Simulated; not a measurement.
HSiN, triplet in 6-31G: errors against full CI

Geometry: a point of a stretch scan, not a stationary point.

| atom | x (Å) | y (Å) | z (Å) |
| --- | --- | --- | --- |
| Si | 0.0000 | -0.1102 | 0.6287 |
| N | 0.0000 | 0.1320 | -1.3566 |
| H | 0.0000 | 1.2358 | 1.3347 |

Basis 6-31G. Only valence electrons are correlated (noble-gas cores frozen), which leaves 10 electrons in 18 orbitals. Prefix R: restricted or restricted open-shell reference; prefix U: unrestricted. Active spaces: valence = (10e, 9o) chosen from the atoms' valence shells.

Full CI is exact within this basis and frozen core; it isn't the basis-set limit. The frozen core follows each run's orbitals, which can shift R against U totals by a few meV.

Unrestricted rows (U) aren't spin-pure: their determinants' ⟨S²⟩ exceeds S(S+1) by up to 0.93, so they mix in states of higher spin. Coupled cluster chose its determinant by trial CCSD, here up to 0.27 eV above the lowest Hartree–Fock solution of its kind. For open shells CISD is restricted-active-space CI with the open shells as a complete middle space.

```
UHF ⟨S²⟩                            : 2.489
⟨S²⟩ of the determinant under UCCSD : 2.934
T1 diagnostic (RCCSD)               : 0.0411
largest doubles amplitude (RCCSD)   : 0.088
T1 diagnostic (UCCSD)               : 0.0984
```

Q: From what is known of these methods and the diagnostics, rank them by the size of their error in total energy against full CI in 6-31G, smallest first (an estimate: the text doesn't fix the numbers).
A. MRCISD+Q (valence space)
B. UCCSDT(Q)
C. UCCSD(T)
D. UCCSDTQ
E. MRCISD (valence space)

A: D (0.5 kJ/mol), B (1.7 kJ/mol), A (2.8 kJ/mol), E (7.9 kJ/mol), C (15.8 kJ/mol).

All errors are against full CI in 6-31G. Within each family the higher level lies nearer, as is usual though not guaranteed.

The program itself flagged as in doubt: UCCSD(T).

The restricted determinant belongs to another symmetry than the lowest state (A'); the lowest full-CI state of the determinant's symmetry (A'') lies 0.147 eV higher, and methods that keep that symmetry describe that state.

The full-CI state has the irrep A' of Cs, in the program's axes.

Natural occupations of full CI about the gap: 1.979 1.963 1.891 1.698 1.059 0.965 0.298 0.065 0.034 0.012; effectively unpaired electrons, Σ n²(2−n)², 2.58.

Timing: 23 timed runs behind this (inputs of 3 atoms) needed 0.64 to 46 s of wall time each (median 3.1 s), on 1 to 2 threads of AMD EPYC 7R13, plus one NVIDIA H100 GPU for 4 of the runs. For example: CCSD(T)/6-31G (2 runs), 2.3 to 3.1 s each on one thread; CCSDT(Q)/6-31G (2 runs), 5.5 to 7 s each on one thread; CCSDTQ/6-31G (2 runs), 25 to 46 s each on one NVIDIA H100 GPU, with 2 threads. Launch command of the longest: `dft run in.yaml --threads 2 --pin off --events-out ev --progress --plain --max-ram 24576MiB --backend cuda --devices 0, --max-vram 18GiB`. The times give a sense of scale, and aren't a controlled comparison. The hosts and some GPUs were shared, and the program was a development build.
